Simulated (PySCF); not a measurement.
Structure with atom numbers: `[O-:1][C:2]([F:3])([F:4])[F:5]`.

Geometry: PBE0-D3(BJ)/def2-SVP; GIAO shifts from PySCF 2.14.0 with density-fitted response routines, gas phase, non-relativistic, averaged over equivalent atoms.

At PBE0/pcSseg-1 (85 basis functions, 5.5 s wall time on 1 thread of an Intel Xeon Platinum 8259CL, shared host):
```tsv
atoms	δ (ppm)
O1	161.3
C2	126.4
F3/F4/F5	-46.3
```

Referencing at the same level of theory: 17O (σ = 334.56 ppm) vs H2O; TMS for 13C (σ = 184.41 ppm); 19F (σ = 177.25 ppm) against CFCl3.

Estimate the result of repeating the calculation with KT3/pcSseg-2.

Results:


| atoms | δ at KT3/pcSseg-2 | change |
| --- | --- | --- |
| O1 | 150.5 | -10.8 |
| C2 | 127.1 | +0.7 |
| F3/F4/F5 | -61.6 | -15.3 |

Shifts are taken against calculated references (same method and geometry level): 17O (σref 323.80) against H2O; 13C (σref 181.31) vs TMS; CFCl3 for 19F (σref 146.91).

The largest change is at F3/F4/F5 (fluorine of an OCF3 group). Cost: 180 basis functions, 18 s wall time on 1 thread of an Intel Xeon Platinum 8259CL, shared host.

Unscaled 19F shifts against computed CFCl3 carry errors that often reach 10 to 50 ppm. Experimental scales use liquid or dissolved standards, which lie at an offset from isolated H2O (liquid H2O: subtract about 36 ppm).
